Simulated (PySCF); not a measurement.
## Excitation energies in several basis sets

Species: C5H8.
Numbering: `[CH2:1]=[CH:2]/[CH:3]=[CH:4]\[CH3:5]` (hydrogens: H6, H7 on C1; H8 on C2; H9 on C3; H10 on C4; H11, H12, H13 on C5)

TDDFT with PBE0 (PySCF), vertical singlets, core orbitals frozen in the response, spherical d and f functions. Geometry: PBE0-D3(BJ)/def2-SVP, one conformer, isolated molecule.

```csv
basis,functions,diffuse,S1 (eV),S2 (eV),S3 (eV),S4 (eV),S5 (eV),LUMO (eV),α (au)
6-31G*,86,no,5.88,7.24,7.30,7.89,8.15,-0.31,56.9
6-31+G*,106,yes,5.56,5.92,6.15,6.38,6.89,-0.69,66.2
def2-SVP,110,no,5.80,7.07,7.22,7.34,7.43,-0.58,60.1
def2-SVPD,164,yes,5.63,6.35,6.62,6.89,7.00,-0.75,69.1
aug-cc-pVDZ,187,yes,5.50,5.55,5.84,5.98,6.54,-0.77,71.1
def2-TZVP,203,no,5.61,6.89,6.97,7.02,7.02,-0.72,67.2
def2-TZVPD,257,yes,5.55,5.90,6.19,6.39,6.91,-0.76,70.8
```

Q: Compare the sets with the largest diffuse one.

A: States are compared by their number. Against the largest diffuse basis here (def2-TZVPD, itself not a converged limit), sets without diffuse functions differ by up to 0.32 eV in S1 and 1.24 eV in S5; the smaller diffuse sets differ by up to 0.07 and 0.38 eV. State by state, the largest deviation of a set without diffuse functions is S1 0.32, S2 1.34, S3 1.11, S4 1.50, S5 1.24 eV. The same number needn't mean the same state in each row. Against def2-TZVPD the polarisability deviates by -20% in 6-31G*, -7% in 6-31+G*, -15% in def2-SVP, -2% in def2-SVPD, 0% in aug-cc-pVDZ, -5% in def2-TZVP. A single + in a Pople set puts diffuse functions on heavy atoms only.

Wall time of the runs with 13 atoms in the input: TDDFT PBE0/6-31G*, 5 s; TDDFT PBE0/def2-SVP, 7.1 s; TDDFT PBE0/def2-TZVP, 17 s; TDDFT PBE0/def2-SVPD, 21 s; TDDFT PBE0/6-31+G*, 23 s; TDDFT PBE0/aug-cc-pVDZ, 23 s; TDDFT PBE0/def2-TZVPD, 45 s. They ran on one thread of Intel Xeon Platinum 8488C (where recorded). This isn't a like-for-like benchmark. Some hosts were shared with other jobs, which can slow a run.
